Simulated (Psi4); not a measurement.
# N2H3 (hydrazinyl radical): UHF/cc-pCVDZ (sweep point 2)

Aim: the vertical doublet–quartet gap of N2H3 (hydrazinyl radical) at UHF/cc-pCVDZ (sweep point 2), from 2 runs. 

The calculation is run with Psi4 1.11.

8 further runs of the same task are left out: 8 that didn't finish.

### 1 The system as given

The species is N2H3 (5 atoms), meant as a doublet with charge 0. As SMILES, `[NH]N`. The coordinates come from a GFN2-xTB relaxation. This is one conformer, not always the lowest.

Bond lengths: N1–N2 1.335 Å, N1–H3 1.020 Å, N2–H4 1.011 Å, N2–H5 1.017 Å. Angles: N1–N2–H4 112.8°, N1–N2–H5 121.7°, N2–N1–H3 109.8°, H4–N2–H5 116.1°.

### 2 The energy at UHF/cc-pCVDZ (sweep point 2)

h3n2.py

```python
import psi4

psi4.set_memory(1600000000)
psi4.set_num_threads(1)
psi4.core.set_output_file('h3n2.out', False)

m = psi4.geometry("""
0 2
N     -0.174970    -0.805480     0.447260
N     -0.126270     0.251970    -0.365880
H      0.751750    -0.989150     0.831090
H     -1.043070     0.577800    -0.638700
H      0.592550     0.964850    -0.273770
symmetry c1
""")

psi4.set_options({
    'basis': 'cc-pCVDZ',
    'reference': 'uhf',
    'puream': True,
    'scf_type': 'pk',
    'maxiter': 150,
})

result, w = psi4.energy("scf", molecule=m, return_wfn=True)
print(f'total energy {result:.8f} hartree = {result * 27.211386:.5f} eV')
for k, v in sorted(psi4.core.scalar_variables().items()):
    print(f'{k:45s} {v:18.10f}')
```

Started as:

```
$ python h3n2.py
```

h3n2.out:

```text
=> Loading Basis Set <=

    Name: CC-PCVDZ
    Role: ORBITAL
    Keyword: BASIS

         ---------------------------------------------------------
                                   SCF
                              UHF Reference
                        1 Threads,   1525 MiB Core
         ---------------------------------------------------------

  ==> Geometry <==

    Molecular point group: c1
    Full point group: C1

    Geometry (in Angstrom), charge = 0, multiplicity = 2:

       Center              X                  Y                   Z               Mass
    ------------   -----------------  -----------------  -----------------  -----------------
         N           -0.048809947546    -0.573668923456     0.413177943709    14.003074004430
         N           -0.000109947546     0.483781076544    -0.399962056291    14.003074004430
         H            0.877910052454    -0.757338923456     0.797007943709     1.007825032230
         H           -0.916909947546     0.809611076544    -0.672782056291     1.007825032230
         H            0.718710052454     1.196661076544    -0.307852056291     1.007825032230

  Running in c1 symmetry.

  Rotational constants: A =      6.95159  B =      1.03682  C =      0.91359 [cm^-1]
  Rotational constants: A = 208403.29671  B =  31083.07092  C =  27388.66601 [MHz]
  Nuclear repulsion =   36.700927742292535

  Charge       = 0
  Multiplicity = 2
  Electrons    = 17
  Nalpha       = 9
  Nbeta        = 8

  ==> Algorithm <==

  SCF Algorithm Type is PK.
  DIIS enabled.
  MOM disabled.
  Fractional occupation disabled.
  Guess Type is SAD.
  Energy threshold   = 1.00e-06
  Density threshold  = 1.00e-06
  Integral threshold = 1.00e-12

  ==> Primary Basis <==

  Basis Set: CC-PCVDZ
    Blend: CC-PCVDZ
    Number of shells: 25
    Number of basis functions: 51
    Number of Cartesian functions: 53
    Spherical Harmonics?: true
    Max angular momentum: 2

  ==> Integral Setup <==

  Using in-core PK algorithm.
   Calculation information:
      Number of atoms:                   5
      Number of AO shells:              25
      Number of primitives:             63
      Number of atomic orbitals:        53
      Number of basis functions:        51

      Integral cutoff                 1.00e-12
      Number of threads:                 1

  Performing in-core PK
  Using 1759602 doubles for integral storage.
  We computed 51989 shell quartets total.
  Whereas there are 52975 unique shell quartets.

  ==> DiskJK: Disk-Based J/K Matrices <==

    J tasked:                  Yes
    K tasked:                  Yes
    wK tasked:                  No
    Memory [MiB]:             1144
    Schwarz Cutoff:          1E-12

  Minimum eigenvalue in the overlap matrix is 9.9248231954E-03.
  Reciprocal condition number of the overlap matrix is 2.2637269121E-03.
    Using symmetric orthogonalization.

  ==> Pre-Iterations <==

  SCF Guess: Superposition of Atomic Densities via on-the-fly atomic UHF (no occupation information).

   -------------------------
    Irrep   Nso     Nmo
   -------------------------
     A         51      51
   -------------------------
    Total      51      51
   -------------------------

  ==> Iterations <==

                        Total Energy        Delta E     RMS |[F,P]|

   @UHF iter SAD:  -109.92474357038583   -1.09925e+02   0.00000e+00
   @UHF iter   1:  -110.51427664702706   -5.89533e-01   6.43356e-03 ADIIS/DIIS
   @UHF iter   2:  -110.57027209111078   -5.59954e-02   2.95363e-03 ADIIS/DIIS
   @UHF iter   3:  -110.58080882274767   -1.05367e-02   8.33871e-04 ADIIS/DIIS
   @UHF iter   4:  -110.58350667493627   -2.69785e-03   4.82505e-04 ADIIS/DIIS
   @UHF iter   5:  -110.58446624301911   -9.59568e-04   2.77882e-04 ADIIS/DIIS
   @UHF iter   6:  -110.58506436095436   -5.98118e-04   1.55947e-04 ADIIS/DIIS
   @UHF iter   7:  -110.58523522786824   -1.70867e-04   5.15819e-05 DIIS
   @UHF iter   8:  -110.58525250716001   -1.72793e-05   1.99767e-05 DIIS
   @UHF iter   9:  -110.58525498852656   -2.48137e-06   8.18788e-06 DIIS
   @UHF iter  10:  -110.58525547030236   -4.81776e-07   3.61243e-06 DIIS
   @UHF iter  11:  -110.58525558910065   -1.18798e-07   1.77715e-06 DIIS
   @UHF iter  12:  -110.58525562424718   -3.51465e-08   8.88739e-07 DIIS
  Energy and wave function converged.

  ==> Post-Iterations <==

   @Spin Contamination Metric:   1.161613703E-02
   @S^2 Expected:                7.500000000E-01
   @S^2 Observed:                7.616161370E-01
   @S   Expected:                5.000000000E-01
   @S   Observed:                5.000000000E-01

    Orbital Energies [Eh]
    ---------------------

    Alpha Occupied:

       1A    -15.592009     2A    -15.578164     3A     -1.301997
       4A     -0.996619     5A     -0.724652     6A     -0.638022
       7A     -0.588201     8A     -0.457648     9A     -0.344640

    Alpha Virtual:

      10A      0.181077    11A      0.215341    12A      0.258367
      13A      0.501509    14A      0.729009    15A      0.765705
      16A      0.872203    17A      0.907504    18A      0.933383
      19A      1.005497    20A      1.031595    21A      1.086412
      22A      1.138762    23A      1.231128    24A      1.376766
      25A      1.453890    26A      1.472968    27A      1.583108
      28A      1.677759    29A      1.912853    30A      2.022638
      31A      2.043274    32A      2.178197    33A      2.246337
      34A      2.352838    35A      2.451416    36A      2.530553
      37A      2.592195    38A      2.820520    39A      2.897049
      40A      3.046496    41A      3.113139    42A      3.353794
      43A      3.495960    44A     26.404812    45A     26.714624
      46A     30.437599    47A     30.492973    48A     30.657610
      49A     31.098480    50A     31.396282    51A     31.429971

    Beta Occupied:

       1A    -15.583635     2A    -15.548349     3A     -1.253385
       4A     -0.925928     5A     -0.713487     6A     -0.620956
       7A     -0.442893     8A     -0.416362

    Beta Virtual:

       9A      0.183162    10A      0.203455    11A      0.222604
      12A      0.263549    13A      0.526440    14A      0.734552
      15A      0.775671    16A      0.880117    17A      0.918998
      18A      0.994820    19A      1.046406    20A      1.095373
      21A      1.130778    22A      1.155219    23A      1.246668
      24A      1.387359    25A      1.488046    26A      1.504919
      27A      1.615816    28A      1.686014    29A      1.913523
      30A      2.025837    31A      2.077896    32A      2.186544
      33A      2.285203    34A      2.379603    35A      2.472615
      36A      2.571497    37A      2.623813    38A      2.844335
      39A      2.927225    40A      3.066519    41A      3.130545
      42A      3.363019    43A      3.505499    44A     26.422923
      45A     26.725426    46A     30.456681    47A     30.528021
      48A     30.666296    49A     31.105227    50A     31.398867
      51A     31.435104

    Final Occupation by Irrep:
              A
    DOCC [     8 ]
    SOCC [     1 ]
    NA   [     9 ]
    NB   [     8 ]

  @UHF Final Energy:  -110.58525562424718

   => Energetics <=

    Nuclear Repulsion Energy =             36.7009277422925351
    One-Electron Energy =                -222.8454041759064239
    Two-Electron Energy =                  75.5592208093666926
    Total Energy =                       -110.5852556242471820

  UHF NO Occupations:
  HONO-2 :    7  A 1.9977073
  HONO-1 :    8  A 1.9973665
  HONO-0 :    9  A 1.0000000
  LUNO+0 :   10  A 0.0026335
  LUNO+1 :   11  A 0.0022927
  LUNO+2 :   12  A 0.0005694
  LUNO+3 :   13  A 0.0002018

Computation Completed

Properties will be evaluated at   0.000000,   0.000000,   0.000000 [a0]

Properties computed using the SCF density matrix

 Multipole Moments:

 ------------------------------------------------------------------------------------
     Multipole            Electronic (a.u.)      Nuclear  (a.u.)        Total (a.u.)
 ------------------------------------------------------------------------------------

 L = 1.  Multiply by 2.5417464519 to convert [e a0] to [Debye]
 Dipole X            :         -0.1695008            0.6373496            0.4678489
 Dipole Y            :         -0.3908322            1.1710979            0.7802656
 Dipole Z            :          0.1430630           -0.1721823           -0.0291193
 Magnitude           :                                                    0.9102444

 ------------------------------------------------------------------------------------

	total time  =          1 seconds =       0.02 minutes
```

The script printed:

```text
total energy -110.58525562 hartree = -3009.17808 eV
CURRENT ENERGY                                   -110.5852556242
CURRENT REFERENCE ENERGY                         -110.5852556242
DD SOLVATION ENERGY                                 0.0000000000
HF KINETIC ENERGY                                 110.5045274282
HF POTENTIAL ENERGY                              -221.0897830524
HF TOTAL ENERGY                                  -110.5852556242
HF VIRIAL RATIO                                     2.0007305420
NUCLEAR REPULSION ENERGY                           36.7009277423
ONE-ELECTRON ENERGY                              -222.8454041759
PCM POLARIZATION ENERGY                             0.0000000000
PE ENERGY                                           0.0000000000
SCF ITERATION ENERGY                             -110.5852556242
SCF ITERATIONS                                     12.0000000000
SCF TOTAL ENERGY                                 -110.5852556242
TWO-ELECTRON ENERGY                                75.5592208094
```

Run time: 2.4 s. Hardware: 1 thread of Intel Xeon 6975P-C (Granite Rapids), shared host; peak memory 0.22 GiB.

### 3 The quartet at the same level

run.py

```python
import psi4

psi4.set_memory('1600 MB')
psi4.set_num_threads(1)
psi4.set_output_file('run.log', False)

mol = psi4.geometry("""
0 4
N     -0.174970    -0.805480     0.447260
N     -0.126270     0.251970    -0.365880
H      0.751750    -0.989150     0.831090
H     -1.043070     0.577800    -0.638700
H      0.592550     0.964850    -0.273770
symmetry c1
""")

psi4.set_options({
    'basis': 'cc-pCVDZ',
    'reference': 'uhf',
    'puream': True,
    'scf_type': 'pk',
    'maxiter': 150,
})

e = psi4.energy('hf', molecule=mol)
print(f'total energy {e:.8f} hartree = {e * 27.211386:.5f} eV')
```

Started as:

```
$ python run.py
```

run.log:

```text
h
    h
    h

    -----------------------------------------------------------------------

    Memory:     1.5 GiB
    Threads:    1
                ecpint, einsums, f̶o̶r̶t̶e̶, gauxc, gcp, g̶d̶m̶a̶, geometric, g̶p̶u̶_̶d̶f̶c̶c̶,
                i̶n̶t̶e̶g̶r̶a̶t̶o̶r̶x̶x̶, i̶p̶i̶, libefp, m̶d̶i̶, m̶p̶2̶d̶, m̶r̶c̶c̶, ooo,
                o̶p̶e̶n̶f̶e̶r̶m̶i̶o̶n̶p̶s̶i̶4̶, pcmsolver, p̶s̶i̶4̶f̶o̶c̶k̶c̶i̶, p̶s̶i̶x̶a̶s̶,
                p̶y̶e̶i̶n̶s̶u̶m̶s̶, r̶e̶s̶p̶, s̶i̶m̶i̶n̶t̶, s̶n̶s̶m̶p̶2̶,
                v̶2̶r̶d̶m̶_̶c̶a̶s̶s̶c̶f̶

   => Loading Basis Set <=

    Name: CC-PCVDZ
    Role: ORBITAL
    Keyword: BASIS

         ---------------------------------------------------------
                                   SCF
                              UHF Reference
                        1 Threads,   1525 MiB Core
         ---------------------------------------------------------

  ==> Geometry <==

    Molecular point group: c1
    Full point group: C1

    Geometry (in Angstrom), charge = 0, multiplicity = 4:

       Center              X                  Y                   Z               Mass
    ------------   -----------------  -----------------  -----------------  -----------------
         N           -0.048809947546    -0.573668923456     0.413177943709    14.003074004430
         N           -0.000109947546     0.483781076544    -0.399962056291    14.003074004430
         H            0.877910052454    -0.757338923456     0.797007943709     1.007825032230
         H           -0.916909947546     0.809611076544    -0.672782056291     1.007825032230
         H            0.718710052454     1.196661076544    -0.307852056291     1.007825032230

  Running in c1 symmetry.

  Rotational constants: A =      6.95159  B =      1.03682  C =      0.91359 [cm^-1]
  Rotational constants: A = 208403.29671  B =  31083.07092  C =  27388.66601 [MHz]
  Nuclear repulsion =   36.700927742292535

  Charge       = 0
  Multiplicity = 4
  Electrons    = 17
  Nalpha       = 10
  Nbeta        = 7

  ==> Algorithm <==

  SCF Algorithm Type is PK.
  DIIS enabled.
  MOM disabled.
  Fractional occupation disabled.
  Guess Type is SAD.
  Energy threshold   = 1.00e-06
  Density threshold  = 1.00e-06
  Integral threshold = 1.00e-12

  ==> Primary Basis <==

  Basis Set: CC-PCVDZ
    Blend: CC-PCVDZ
    Number of shells: 25
    Number of basis functions: 51
    Number of Cartesian functions: 53
    Spherical Harmonics?: true
    Max angular momentum: 2

  ==> Integral Setup <==

  Using in-core PK algorithm.
   Calculation information:
      Number of atoms:                   5
      Number of AO shells:              25
      Number of primitives:             63
      Number of atomic orbitals:        53
      Number of basis functions:        51

      Integral cutoff                 1.00e-12
      Number of threads:                 1

  Performing in-core PK
  Using 1759602 doubles for integral storage.
  We computed 51989 shell quartets total.
  Whereas there are 52975 unique shell quartets.

  ==> DiskJK: Disk-Based J/K Matrices <==

    J tasked:                  Yes
    K tasked:                  Yes
    wK tasked:                  No
    Memory [MiB]:             1144
    Schwarz Cutoff:          1E-12

  Minimum eigenvalue in the overlap matrix is 9.9248231954E-03.
  Reciprocal condition number of the overlap matrix is 2.2637269121E-03.
    Using symmetric orthogonalization.

  ==> Pre-Iterations <==

  SCF Guess: Superposition of Atomic Densities via on-the-fly atomic UHF (no occupation information).

   -------------------------
    Irrep   Nso     Nmo
   -------------------------
     A         51      51
   -------------------------
    Total      51      51
   -------------------------

  ==> Iterations <==

                        Total Energy        Delta E     RMS |[F,P]|

   @UHF iter SAD:  -109.92474357038583   -1.09925e+02   0.00000e+00
   @UHF iter   1:  -110.26090105489162   -3.36157e-01   5.38283e-03 DIIS/ADIIS
   @UHF iter   2:  -110.30504027604879   -4.41392e-02   2.54070e-03 DIIS/ADIIS
   @UHF iter   3:  -110.31574546567271   -1.07052e-02   1.32572e-03 DIIS/ADIIS
   @UHF iter   4:  -110.32046551826227   -4.72005e-03   4.38255e-04 DIIS/ADIIS
   @UHF iter   5:  -110.32182483178190   -1.35931e-03   2.23539e-04 DIIS/ADIIS
   @UHF iter   6:  -110.32230478258566   -4.79951e-04   1.39245e-04 DIIS/ADIIS
   @UHF iter   7:  -110.32255090784463   -2.46125e-04   9.98540e-05 DIIS
   @UHF iter   8:  -110.32270980800888   -1.58900e-04   7.81289e-05 DIIS
   @UHF iter   9:  -110.32286662096232   -1.56813e-04   6.13798e-05 DIIS
   @UHF iter  10:  -110.32301104643507   -1.44425e-04   5.16314e-05 DIIS
   @UHF iter  11:  -110.32312082159959   -1.09775e-04   4.79790e-05 DIIS
   @UHF iter  12:  -110.32318577407645   -6.49525e-05   4.68426e-05 DIIS
   @UHF iter  13:  -110.32333080328711   -1.45029e-04   4.59998e-05 DIIS
   @UHF iter  14:  -110.32341341372310   -8.26104e-05   4.31836e-05 DIIS
   @UHF iter  15:  -110.32363893218992   -2.25518e-04   3.88952e-05 DIIS
   @UHF iter  16:  -110.32372590218490   -8.69700e-05   3.19753e-05 DIIS
   @UHF iter  17:  -110.32380751898476   -8.16168e-05   2.50354e-05 DIIS
   @UHF iter  18:  -110.32383738841354   -2.98694e-05   1.44026e-05 DIIS
   @UHF iter  19:  -110.32383317968878    4.20872e-06   6.45128e-05 DIIS
   @UHF iter  20:  -110.32385025246052   -1.70728e-05   4.79293e-05 DIIS
   @UHF iter  21:  -110.32385785917378   -7.60671e-06   3.55255e-05 DIIS
   @UHF iter  22:  -110.32386864952230   -1.07903e-05   4.99280e-06 DIIS
   @UHF iter  23:  -110.32386879651811   -1.46996e-07   2.05322e-06 DIIS
   @UHF iter  24:  -110.32386878625738    1.02607e-08   1.25572e-06 DIIS
   @UHF iter  25:  -110.32386889682414   -1.10567e-07   7.95281e-07 DIIS
  Energy and wave function converged.

  ==> Post-Iterations <==

   @Spin Contamination Metric:   1.969836887E-02
   @S^2 Expected:                3.750000000E+00
   @S^2 Observed:                3.769698369E+00
   @S   Expected:                1.500000000E+00
   @S   Observed:                1.500000000E+00

    Orbital Energies [Eh]
    ---------------------

    Alpha Occupied:

       1A    -15.719267     2A    -15.697697     3A     -1.432743
       4A     -1.124075     5A     -0.833347     6A     -0.756203
       7A     -0.713919     8A     -0.629802     9A     -0.471846
      10A     -0.097216

    Alpha Virtual:

      11A      0.153336    12A      0.200064    13A      0.395859
      14A      0.664584    15A      0.709247    16A      0.774432
      17A      0.808562    18A      0.831242    19A      0.901669
      20A      0.927848    21A      1.000443    22A      1.048693
      23A      1.145755    24A      1.296789    25A      1.373173
      26A      1.398007    27A      1.498707    28A      1.603255
      29A      1.867630    30A      1.952059    31A      1.985957
      32A      2.091168    33A      2.157625    34A      2.254032
      35A      2.350233    36A      2.421492    37A      2.501953
      38A      2.710528    39A      2.793662    40A      2.944502
      41A      3.021300    42A      3.253827    43A      3.390853
      44A     26.272604    45A     26.599955    46A     30.315300
      47A     30.372866    48A     30.533455    49A     30.970005
      50A     31.303595    51A     31.320333

    Beta Occupied:

       1A    -15.671336     2A    -15.656488     3A     -1.309828
       4A     -0.969703     5A     -0.750286     6A     -0.690167
       7A     -0.489843

    Beta Virtual:

       8A     -0.021155     9A      0.131514    10A      0.188374
      11A      0.206876    12A      0.290116    13A      0.472254
      14A      0.699100    15A      0.768636    16A      0.844173
      17A      0.876390    18A      0.956241    19A      1.004729
      20A      1.031978    21A      1.054623    22A      1.099509
      23A      1.197979    24A      1.347183    25A      1.417761
      26A      1.454800    27A      1.568962    28A      1.642052
      29A      1.886780    30A      2.006621    31A      2.033353
      32A      2.123744    33A      2.214662    34A      2.314979
      35A      2.423843    36A      2.495635    37A      2.556235
      38A      2.777610    39A      2.857265    40A      2.997213
      41A      3.067310    42A      3.288405    43A      3.431183
      44A     26.311324    45A     26.636363    46A     30.358088
      47A     30.407047    48A     30.568809    49A     30.993067
      50A     31.315266    51A     31.334855

    Final Occupation by Irrep:
              A
    DOCC [     7 ]
    SOCC [     3 ]
    NA   [    10 ]
    NB   [     7 ]

  @UHF Final Energy:  -110.32386889682414

   => Energetics <=

    Nuclear Repulsion Energy =             36.7009277422925351
    One-Electron Energy =                -221.0359594602861932
    Two-Electron Energy =                  74.0111628211695347
    Total Energy =                       -110.3238688968241377

  UHF NO Occupations:
  HONO-2 :    8  A 1.0000000
  HONO-1 :    9  A 1.0000000
  HONO-0 :   10  A 1.0000000
  LUNO+0 :   11  A 0.0058359
  LUNO+1 :   12  A 0.0019437
  LUNO+2 :   13  A 0.0011967
  LUNO+3 :   14  A 0.0006238

Computation Completed

Properties will be evaluated at   0.000000,   0.000000,   0.000000 [a0]

Properties computed using the SCF density matrix

 Multipole Moments:

 ------------------------------------------------------------------------------------
     Multipole            Electronic (a.u.)      Nuclear  (a.u.)        Total (a.u.)
 ------------------------------------------------------------------------------------

 L = 1.  Multiply by 2.5417464519 to convert [e a0] to [Debye]
 Dipole X            :         -1.0705757            0.6373496           -0.4332261
 Dipole Y            :         -2.2492773            1.1710979           -1.0781794
 Dipole Z            :          0.3276538           -0.1721823            0.1554715
 Magnitude           :                                                    1.1723170

 ------------------------------------------------------------------------------------

	total time  =          1 seconds =       0.02 minutes
```

On the terminal:

```text
total energy -110.32386890 hartree = -3002.06538 eV
```

Wall time 2 s (1 thread of Intel Xeon 6975P-C (Granite Rapids), shared host); peak memory 0.22 GiB.

### 4 What came out

At UHF/cc-pCVDZ (sweep point 2):

| quantity | value |
| --- | --- |
| doublet: total energy | -110.58526 Eh |
| doublet: dipole moment | 2.31 D |
| doublet: HOMO energy (highest over α and β) | -9.38 eV |
| doublet: LUMO energy (lowest over α and β) | 4.93 eV |
| doublet: ⟨S²⟩ | 0.762 |
| quartet: total energy | -110.32387 Eh |
| quartet: dipole moment | 2.98 D |
| quartet: HOMO energy (highest over α and β) | -2.65 eV |
| quartet: LUMO energy (lowest over α and β) | -0.58 eV |
| quartet: ⟨S²⟩ | 3.770 |
| vertical energy of the quartet above the doublet | 7.113 eV |

At this shape the quartet lies 7.11 eV (164 kcal/mol) above the doublet.
